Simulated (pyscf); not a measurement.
Four-centre exchange: H₂N–Hf(Cl)(Cl)–Cl + H₂ → NH₃ + Cl–HfH(Cl)–Cl

Gas phase, singlet surface, charge 0. Bonds broken: N1–Hf2, H6–H9. Bonds formed: N1–H6, Hf2–H9. Single points on ωB97X-D3(BJ)/def2-SVP structures (PySCF, gas phase).

Transition state (Å):

```xyz
9

N      0.5380     0.6959    -0.1301
Hf    -1.3754    -0.2944    -0.0080
Cl    -1.4718    -2.3314    -1.1482
Cl    -3.2739     1.0584     0.1858
Cl    -1.1157    -0.9997     2.2325
H     -0.1439     0.8227    -1.2663
H      0.7183     1.5845     0.3377
H      1.4061     0.1622    -0.1836
H     -1.0203     0.6429    -1.8032
```

One imaginary mode, 1348i cm⁻¹; descent along it reached the two sides named, in the forms told below.

```json
[
 {"bond": "N1–Hf2", "change": "breaks", "reactant side (Å)": "1.997", "saddle": "2.158", "product side": "2.379"},
 {"bond": "H6–H9", "change": "breaks", "reactant side (Å)": "0.760", "saddle": "1.043", "product side": "2.7"},
 {"bond": "N1–H6", "change": "forms", "reactant side (Å)": "3.1", "saddle": "1.331", "product side": "1.022"},
 {"bond": "Hf2–H9", "change": "forms", "reactant side (Å)": "3.4", "saddle": "2.056", "product side": "1.833"}
]
```

Electronic energies relative to the separated reactants (kcal/mol):

```
level                   barrier  reaction energy  reverse barrier
----------------------  -------  ---------------  ---------------
ωB97X-D3(BJ)/def2-TZVP     26.0            +25.7              0.3
PBE/def2-TZVP              23.5            +23.8             -0.3
r²SCAN/def2-TZVP           24.4            +25.9             -1.4
B3LYP-D3(BJ)/def2-TZVP     26.6            +24.6              2.0
PBE0-D3(BJ)/def2-TZVP      23.4            +23.9             -0.5
M06-2X/def2-TZVP           28.7            +26.2              2.5
ωB97M-D3(BJ)/def2-TZVP     26.9            +23.2              3.7
HF/def2-TZVP               37.5            +18.9             18.6
```

With ωB97M-D3(BJ)/def2-TZVP energies and thermal terms (ideal gas, 1 atm, RRHO with modes under 100 cm⁻¹ raised to 100, one conformer, R ln 2 for chiral ones without a mode under 150 cm⁻¹), in kcal/mol:

| T (K) | ΔH‡ | ΔG‡ | ΔH | ΔG |
|---|---|---|---|---|
| 298 | 28.0 | 36.9 | +26.2 | +25.3 |
| 600 | 27.0 | 46.4 | +24.7 | +25.1 |
| 900 | 26.6 | 56.3 | +23.6 | +25.5 |
| 1200 | 26.8 | 66.1 | +22.8 | +26.3 |

On the product side the descent ends in an adduct with a Hf–N contact (not fully relaxed), 29.7 kcal/mol under the separated species and 30.0 kcal/mol under the saddle at ωB97X-D3(BJ)/def2-TZVP. At PBE, r²SCAN, PBE0-D3(BJ) the saddle lies under the separated products, which points to a path from their complex (located at ωB97X-D3(BJ) alone), and parting the products costs more than the saddle. What is counted as broken (Hf–N) persists as a longer contact in the product adduct; parting that adduct is a step of its own. At the saddle there is also a short H–Hf contact that neither side keeps. One saddle was located; it need not be the lowest between these sides. Elements past Kr carry the def2 core potentials, without spin-orbit coupling.
